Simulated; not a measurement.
Basis-set extrapolation for C3H6O3 (`CC(O)(O)C=O`) (PBE0-D4/def2-TZVP geometry, frozen core, the Gaussian-basis code of the program). Multiplicity 1, RHF reference.

```
                      def2-TZVPP   def2-QZVPP
                 HF  -341.822330  -341.837918
    MP2 correlation    -1.205909    -1.295774
CCSD(T) correlation    -1.280904      not run
```

Energies in hartree. Use E(X) = E(∞) + A·exp(−7.88·√X) for Hartree–Fock and E(X) = E(∞) + B·X^(−2.97) for correlation, with X = 3 and 4, and add CCSD(T) minus MP2 of the smaller set to the MP2 limit.

Problem. What is the CCSD(T) energy at the basis-set limit?

Solution. HF limit: -341.837918 + (-0.015588) × 0.13774 = -341.84007. MP2 limit: -1.295774 + (-0.089865) × 0.74074 = -1.36234. Higher-order term: -1.280904 − (-1.205909) = -0.07500. Total: -343.27741 hartree, 109.3 kcal/mol below CCSD(T)/def2-TZVPP.

Wall-clock times of runs on this molecule (12 atoms): PBE0-D4/def2-TZVPP single point, 3.2 s; CCSD(T)/def2-TZVPP single point, 5.5 min. They ran on 4 threads of Arm Neoverse V2. The hosts were shared, so the times are rough. The program was a development build.
